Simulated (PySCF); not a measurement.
Choosing a molecule for a target property.

All species are isolated and taken at one optimised geometry, non-relativistic unless stated. Electronic properties by PySCF.

The conformers computed, where there is a choice (atom-mapped SMILES and torsion angles):
- `[CH2:1]=[CH:2][CH2:3][N:4]([CH3:5])/[CH:6]=[CH:7]/[F:8]`: C1–C2–C3–N4 124°, C2–C3–N4–C5 -67°, C3–N4–C6–C7 -154°
- `[CH3:1][O:2][CH2:3][C:4](=[O:5])[C@@H:6]([F:7])[C@@H:8]([F:9])[Cl:10]`: C1–O2–C3–C4 -171°, O2–C3–C4–O5 -138°, C3–C4–C6–F7 36°, C4–C6–C8–F9 160°
- `[CH3:1][c:2]1[cH:3][cH:4][c:5]([C:6](=[O:7])[Cl:8])[c:9]([CH3:10])[cH:11]1`: C4–C5–C6–O7 174°
- `[CH2:1]=[CH:2][CH2:3]/[N+:4](=[CH:5]\[CH3:6])[CH2:7][C:8]([F:9])([F:10])[F:11]`: C1–C2–C3–N4 123°, C2–C3–N4–C5 102°, C3–N4–C7–C8 -93°, N4–C7–C8–F9 64°
- `[CH3:1][CH2:2][c:3]1[cH:4][cH:5][c:6]([C:7](=[O:8])[Cl:9])[cH:10][cH:11]1`: C1–C2–C3–C4 89°, C5–C6–C7–O8 -1°

The conformers of `C=C[Si@@H]1NCC[C@H]1C(F)F` aren't listed.

Question: Wanted: HOMO energy between -10 eV and -7 eV (PBE0/pcSseg-1) and HOMO–LUMO gap below 6.4 eV (PBE0/pcSseg-1), at GFN2-xTB geometries. Which candidate meets both?
A. `C(F)(F)[C@@H]1CCN[Si@H]1C=C`
B. `COCC(=O)[C@@H](F)[C@@H](F)Cl`
C. `C=CC/[N+](=C\C)CC(F)(F)F`
D. `C=CCN(C)/C=C/F`
E. `Cc1ccc(C(=O)Cl)c(C)c1`

Answer: E. Computed values:
```
                     species  HOMO energy  HOMO–LUMO gap
    C=CC/[N+](=C\C)CC(F)(F)F    -12.15 eV        5.33 eV
COCC(=O)[C@@H](F)[C@@H](F)Cl     -8.07 eV        6.56 eV
       Cc1ccc(C(=O)Cl)c(C)c1     -7.59 eV        5.58 eV
 C(F)(F)[C@@H]1CCN[Si@H]1C=C     -6.58 eV        6.20 eV
              C=CCN(C)/C=C/F     -5.62 eV        5.69 eV
```

Question: Wanted: dipole moment between 3 D and 4 D (PBE0/pcSseg-1) and smallest rotational constant below 1.3 GHz (GFN2-xTB), at GFN2-xTB geometries. Which candidate meets both?
A. `CC1=CC(C)=C(C(=O)Cl)C=C1`
B. `CCc1ccc(C(=O)Cl)cc1`
C. `[C@@H](Cl)(F)[C@@H](C(=O)COC)F`
D. `O=C1C=CC(=O)N1`
E. `C=CCN(C)/C=C/F`

Answer: C. Computed values:
```csv
species,dipole moment,smallest rotational constant
O=C1C=CC(=O)N1,1.62 D,1.773 GHz
C=CCN(C)/C=C/F,2.82 D,0.878 GHz
[C@@H](Cl)(F)[C@@H](C(=O)COC)F,3.48 D,0.571 GHz
CC1=CC(C)=C(C(=O)Cl)C=C1,4.64 D,0.472 GHz
CCc1ccc(C(=O)Cl)cc1,4.87 D,0.408 GHz
```

Cost: 7 timed runs behind this (PBE0/pcSseg-1 NMR shielding; inputs of 10 to 22 atoms) took 8.7 s to 1.8 min of wall time each (median 58 s), on one thread of various Arm Neoverse and Intel Xeon processors (where recorded). Some hosts were shared with other jobs, which can slow a run.
